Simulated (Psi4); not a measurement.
# r2SCAN/def2-TZVP run of CH4Si (SMILES C[SiH])

Aim: the vertical singlet–triplet gap of CH4Si at r2SCAN/def2-TZVP, from 2 runs. 

The calculation is run with Psi4 1.11.

2 further runs of the same task are left out: 2 set aside as unsound or not needed.

### 1 The structure to begin with

CH4Si: 6 atoms, total charge 0, spin state singlet. As SMILES, `C[SiH]`. The coordinates come from a PBE0-D4/def2-TZVP relaxation.

Bond lengths: C1–Si2 1.892 Å, C1–H3 1.098 Å, C1–H4 1.091 Å, C1–H5 1.098 Å, Si2–H6 1.531 Å. Angles: C1–Si2–H6 94.2°, Si2–C1–H3 109.7°, Si2–C1–H4 113.8°, Si2–C1–H5 109.5°, H3–C1–H4 109.0°, H3–C1–H5 105.5°, H4–C1–H5 109.0°.

### 2 Energy and forces at r2SCAN/def2-TZVP

File run.py:

```python
import numpy as np
from ase.calculators.psi4 import Psi4
from ase import Atoms

atoms = Atoms(['C', 'Si', 'H', 'H', 'H', 'H'], positions=[
    [-0.093500, -0.366000, -0.370300],
    [0.917300, 0.209800, 1.122300],
    [-1.156900, -0.410100, -0.102200],
    [0.215000, -1.335600, -0.763000],
    [-0.024000, 0.382000, -1.170800],
    [0.142200, 1.520000, 1.284000],
])
calc = Psi4(atoms=atoms, method='r2scan', basis='def2-TZVP', memory='2200MB', num_threads=1, charge=0, multiplicity=1, label='ch4si', reference='rks')
calc.psi4.set_options({'puream': True, 'e_convergence': 1e-09, 'd_convergence': 1e-08, 'scf_type': 'pk', 'dft_radial_points': 99, 'dft_spherical_points': 590})
atoms.calc = calc

forces = atoms.get_forces()
print(f'energy: {atoms.get_potential_energy():.6f} eV')
print('forces / eV A^-1')
print(np.round(forces, 5))
```

Started as:

```bash
$ python run.py
```

ch4si.dat:

```text
[...]
  Running in c1 symmetry.
[...]
  Nuclear repulsion =   48.603693658180966
[...]
  Multiplicity = 1
[...]
  Nalpha       = 12
  Nbeta        = 12
[...]
    Number of basis functions: 92
[...]
   @RKS iter   1:  -329.55971923619933   -1.91063e-01   9.15402e-03 ADIIS/DIIS
[...]
   @RKS iter  12:  -329.89826357183142   -4.60432e-12   3.24806e-09 DIIS
[...]
    Orbital Energies [Eh]
    ---------------------
    Doubly Occupied:
       1A    -65.829304     2A    -10.022535     3A     -5.204883
       4A     -3.553580     5A     -3.543700     6A     -3.540501
       7A     -0.671154     8A     -0.442914     9A     -0.382367
      10A     -0.380231    11A     -0.287794    12A     -0.200237
[...]
  @RKS Final Energy:  -329.89826357183142
   => Energetics <=
    Nuclear Repulsion Energy =             48.6036936581809655
    One-Electron Energy =                -551.1169877947716031
    Two-Electron Energy =                 200.3339680043740998
    DFT Exchange-Correlation Energy =     -27.7189374396149404
    Empirical Dispersion Energy =           0.0000000000000000
    VV10 Nonlocal Energy =                  0.0000000000000000
    Total Energy =                       -329.8982635718314214
[...]
 Multipole Moments:
 ------------------------------------------------------------------------------------
     Multipole            Electronic (a.u.)      Nuclear  (a.u.)        Total (a.u.)
 ------------------------------------------------------------------------------------
 L = 1.  Multiply by 2.5417464519 to convert [e a0] to [Debye]
 Dipole X            :          2.4743659           -2.7843295           -0.3099636
 Dipole Y            :         -0.0729782            0.0109674           -0.0620108
 Dipole Z            :          2.5532283           -2.9256978           -0.3724695
 Magnitude           :                                                    0.4885246
[...]
  -Total Gradient:
     Atom            X                  Y                   Z
    ------   -----------------  -----------------  -----------------
       1       -0.000533279051     0.000237699978    -0.000365281156
       2       -0.000155841167    -0.000213597983    -0.000326436945
       3        0.000172118825    -0.000122224103     0.000293772966
       4        0.000229927434    -0.000080722430     0.000179993788
       5        0.000335007882    -0.000009753727     0.000117082547
       6        0.000072981752     0.000116160986     0.000173880660
[...]
```

The script printed:

```text
energy: -8976.988999 eV
forces / eV A^-1
[[ 0.02742 -0.01222  0.01878]
 [ 0.00801  0.01098  0.01679]
 [-0.00885  0.00629 -0.01511]
 [-0.01182  0.00415 -0.00926]
 [-0.01723  0.0005  -0.00602]
 [-0.00375 -0.00597 -0.00894]]
```

It took 42 s on 1 thread of Intel Xeon at 2.60GHz (Ice Lake), shared host; peak memory 1.4 GiB.

### 3 The triplet, same level

File calc.py:

```python
import psi4

psi4.set_memory('2200 MB')
psi4.set_num_threads(1)
psi4.set_output_file('run.log', False)

m = psi4.geometry("""
0 3
C
Si 1 1.892384
H 1 1.097562 2 109.69888
H 1 1.090646 3 109.04356 2 125.23136
H 1 1.097786 4 108.9829 3 -114.66165
H 2 1.530866 1 94.20249 4 -179.79521
units angstrom
symmetry c1
no_reorient
no_com
""")

psi4.set_options({
    'basis': 'def2-TZVP',
    'reference': 'uks',
    'puream': True,
    'e_convergence': 1e-09,
    'd_convergence': 1e-08,
    'scf_type': 'pk',
    'dft_radial_points': 99,
    'dft_spherical_points': 590,
    'maxiter': 100,
})

e_tot, wfn = psi4.gradient("r2scan", molecule=m, return_wfn=True)
psi4.oeprop(wfn, "DIPOLE", "QUADRUPOLE", "LOWDIN_CHARGES", title="R2SCAN")
print('gradient / Eh bohr^-1')
print(e_tot.np.round(6))
print(f'energy = {wfn.energy():.10f} Eh')
```

Started as:

```bash
$ python calc.py
```

run.log, cut to the lines that bear on the results:

```text
[...]
  Running in c1 symmetry.
[...]
  Nuclear repulsion =   48.603695055921584
[...]
  Multiplicity = 3
[...]
  Nalpha       = 13
  Nbeta        = 11
[...]
    Number of basis functions: 92
[...]
   @UKS iter   1:  -329.51006159414851   -1.41405e-01   9.21951e-03 DIIS/ADIIS
[...]
   @UKS iter  14:  -329.86373181877087   -1.53477e-12   3.82682e-09 DIIS
[...]
   @S^2 Observed:                2.004706976E+00
[...]
  @UKS Final Energy:  -329.86373181877087
   => Energetics <=
    Nuclear Repulsion Energy =             48.6036950559215839
    One-Electron Energy =                -550.9762037203126965
    Two-Electron Energy =                 200.2440708716501661
    DFT Exchange-Correlation Energy =     -27.7352940260299512
    Empirical Dispersion Energy =           0.0000000000000000
    VV10 Nonlocal Energy =                  0.0000000000000000
    Total Energy =                       -329.8637318187708729
[...]
  -Total Gradient:
     Atom            X                  Y                   Z
    ------   -----------------  -----------------  -----------------
       1        0.010582554586     0.007152982907     0.007094723939
       2       -0.025615548834    -0.016557765745     0.016909267861
       3        0.004366950240     0.000952528919    -0.004491480061
       4       -0.000976357640    -0.000649603064     0.004366207601
       5        0.002823510259     0.003414226200    -0.004351577075
       6        0.008897834588     0.005738375933    -0.019655027335
[...]
 Multipole Moments:
 ------------------------------------------------------------------------------------
     Multipole            Electronic (a.u.)      Nuclear  (a.u.)        Total (a.u.)
 ------------------------------------------------------------------------------------
 L = 1.  Multiply by 2.5417464519 to convert [e a0] to [Debye]
 Dipole X            :         -1.3193872            1.1733745           -0.1460127
 Dipole Y            :         -0.8429641            0.7483364           -0.0946277
 Dipole Z            :          3.5225438           -3.7915040           -0.2689602
 Magnitude           :                                                    0.3203337
 L = 2.  Multiply by 1.3450342976 to convert [e a0^2] to [Debye ang]
 Quadrupole XX       :        -27.5286587           11.3317219          -16.1969369
 Quadrupole XY       :         -3.2560591            3.7704856            0.5144266
[...]
```

On the terminal:

```text
gradient / Eh bohr^-1
[[ 0.010583  0.007153  0.007095]
 [-0.025616 -0.016558  0.016909]
 [ 0.004367  0.000953 -0.004491]
 [-0.000976 -0.00065   0.004366]
 [ 0.002824  0.003414 -0.004352]
 [ 0.008898  0.005738 -0.019655]]
energy = -329.8637318188 Eh
```

Run time: 81 s. Hardware: 1 thread of Intel Xeon at 2.60GHz (Ice Lake), shared host; peak memory 1.4 GiB.

### 4 Summary of results

Level: r2SCAN/def2-TZVP.

| quantity | value |
| --- | --- |
| singlet: total energy | -329.89826 Eh |
| singlet: dipole moment | 1.24 D |
| singlet: HOMO energy | -5.45 eV |
| singlet: LUMO energy | -3.24 eV |
| singlet: HOMO–LUMO gap | 2.20 eV |
| singlet: largest force on an atom | 0.035 eV/Å |
| triplet: total energy | -329.86373 Eh |
| triplet: dipole moment | 0.81 D |
| triplet: HOMO energy (highest over α and β) | -4.46 eV |
| triplet: LUMO energy (lowest over α and β) | -4.01 eV |
| triplet: ⟨S²⟩ | 2.005 |
| triplet: largest force on an atom | 1.793 eV/Å |
| vertical energy of the triplet above the singlet | 0.940 eV |

**Reading.** At this shape the triplet lies 0.94 eV (21.7 kcal/mol) above the singlet.
